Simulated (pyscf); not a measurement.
This saddle point was located with ωB97X-D3(BJ)/def2-SVP in PySCF.

```xyz
9

Si    -0.1091    -0.4354    -0.7188
Ge    -0.4159     0.7140     1.3505
H      1.3160    -0.8356    -0.8347
H     -0.5500     0.8062    -1.7639
H     -1.0269    -1.6019    -0.7564
H      0.4944     1.9514     1.3963
H     -0.0780    -0.1923     2.5514
H     -1.8770     1.1738     1.4766
F     -0.3133    -0.0128    -2.6879
```
Charge 0, spin multiplicity 2.

Surface: doublet, charge 0. Lowest wavenumbers (cm⁻¹): 878i, 88, 126, 179, 315.

Problem. What reaction is this the transition state of?

Solution. `[F][SiH3]` + `[GeH3]` [doublet] ⇌ `[SiH2][GeH3]` [doublet] + `[FH]`, a concerted two-bond exchange read from left to right: H–Si, F–Si broken and Ge–Si, F–H formed. At ωB97M-D3(BJ)/def2-TZVP it lies +227.4 kJ/mol from the left side and +86.3 kJ/mol from the right (each side as separated species at their lowest minima found). This saddle turned up in a search for another step; its sides and bond changes are read from the two ends of the descent. •H₂Si–GeH₃ lies 35.1 kJ/mol over its isomer H₃Si–GeH₂• (electronic energy, ωB97M-D3(BJ)/def2-TZVP). One saddle was located; it need not be the lowest between these sides. Elements up to Kr have no core potential and no relativistic terms here.
